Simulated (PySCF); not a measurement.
Gas-phase reaction: 4 NH₃ + 3 C₄H₈ (1-butene) ⇌ 4 (CH₃)₃N

Computed with PySCF (xtb for GFN2) and rigid-rotor harmonic-oscillator thermochemistry at 1 bar. S°(298 K) at PBE0/def2-TZVP differs from the NASA 1993 table for C₄H₈ (1-butene) (-15 J/mol/K); whether the harmonic model or the table's entry is off was not settled. † marks an energy on the PBE0/def2-TZVP geometry and frequencies; other levels use their own. MP2 freezes the core. All species are closed-shell singlets. MP2 isn't extrapolated to the basis-set limit; its ΔH°(298 K) is -24.2 kJ in def2-SVP and 56.8 kJ in def2-TZVPP. The harmonic model lacks anharmonicity and excited electronic states, which grow with temperature; levels with a mode under 35 cm⁻¹ are left out. Internal rotation in C₄H₈ (1-butene), (CH₃)₃N is treated as a harmonic vibration of one conformer, which makes the entropy rough.

```
level            ΔE electronic, kJ  ΔH°(298 K), kJ  ΔS°(298 K), J/K  ΔG°(1400 K), kJ
---------------  -----------------  --------------  ---------------  ---------------
BLYP/def2-TZVP†                 90             115             -496              815
GFN2-xTB                      -470            -448             -493              244
MP2/def2-SVP†                  -48             -24             -496              676
MP2/def2-TZVPP†                 33              57             -496              757
PBE0/def2-QZVP†                 20              44             -496              744
```
ΔH° is lowest at GFN2-xTB and highest at BLYP/def2-TZVP†. No reference value is set beside these.
